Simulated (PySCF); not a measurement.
Predicted microwave data (PBE0-D3(BJ)/def2-SVP geometry optimisation, gas phase in PySCF) for one isomer of C3H3F3:

| Property | Result |
| --- | --- |
| Rotational constants | A = 5858, B = 3058, C = 2646 MHz |
| Dipole components | \|μa\| = 0.29 D, \|μb\| = 1.91 D, \|μc\| = 0.68 D |
| Inertial defect | -60.53 u·Å² |
| κ | -0.74 |

Question: Which structure is it? (One computed conformer of each.)
A. `CC(F)=C(F)F`
B. `[F:1]/[CH:2]=[CH:3]\[CH:4]([F:5])[F:6]` with C2–C3–C4–F5 -121°
C. `[F:1]/[CH:2]=[C:3](\[F:4])[CH2:5][F:6]` with C2–C3–C5–F6 2°
D. 3,3,3-trifluoropropene, `C=CC(F)(F)F`
E. `F[C@H]1CC1(F)F`
F. `[F:1][CH2:2][CH:3]=[C:4]([F:5])[F:6]` with F1–C2–C3–C4 113°

Answer: E. It is F[C@H]1CC1(F)F, an asymmetric top, point group C1. The candidates at the same level (rigid rotor, commonest isotopes):

```json
{"SMILES": "F/C=C\\C(F)F", "A (MHz)": "6889", "B (MHz)": "2052", "C (MHz)": "1921", "μa (D)": "1.92", "μb (D)": "0.00", "μc (D)": "1.05", "Δ (u·Å²)": "-56.56", "point group": "Cs", "rotor": "near-prolate asymmetric top"}
{"SMILES": "C=CC(F)(F)F", "A (MHz)": "5476", "B (MHz)": "2959", "C (MHz)": "2883", "μa (D)": "2.14", "μb (D)": "0.64", "μc (D)": "0.00", "Δ (u·Å²)": "-87.79", "point group": "Cs", "rotor": "near-prolate asymmetric top"}
{"SMILES": "F/C=C(\\F)CF", "A (MHz)": "5736", "B (MHz)": "2479", "C (MHz)": "1750", "μa (D)": "1.47", "μb (D)": "0.34", "μc (D)": "0.05", "Δ (u·Å²)": "-3.22", "point group": "–", "rotor": "asymmetric top"}
{"SMILES": "CC(F)=C(F)F", "A (MHz)": "5183", "B (MHz)": "3213", "C (MHz)": "2008", "μa (D)": "0.95", "μb (D)": "1.51", "μc (D)": "0.00", "Δ (u·Å²)": "-3.19", "point group": "Cs", "rotor": "asymmetric top"}
{"SMILES": "FCC=C(F)F", "A (MHz)": "8377", "B (MHz)": "1884", "C (MHz)": "1662", "μa (D)": "0.41", "μb (D)": "0.14", "μc (D)": "1.39", "Δ (u·Å²)": "-24.50", "point group": "C1", "rotor": "near-prolate asymmetric top"}
{"SMILES": "F[C@H]1CC1(F)F", "A (MHz)": "5858", "B (MHz)": "3058", "C (MHz)": "2646", "μa (D)": "0.29", "μb (D)": "1.91", "μc (D)": "0.68", "Δ (u·Å²)": "-60.53", "point group": "C1", "rotor": "asymmetric top"}
```

`F/C=C\C(F)F` has B 33 % too low; `FCC=C(F)F` has A 43 % too high; `CC(F)=C(F)F` has C 24 % too low; `F/C=C(\F)CF` has C 34 % too low; `C=CC(F)(F)F` has C 9 % too high. No structure here is proved a minimum.

Run times: 6 timed runs behind this (PBE0-D3(BJ)/def2-SVP geometry optimisation; inputs of 9 atoms) took 22 to 85 s of wall time each (median 39 s), on one thread of various Arm Neoverse and Intel Xeon processors (where recorded). Some hosts were shared, so the times are rough.
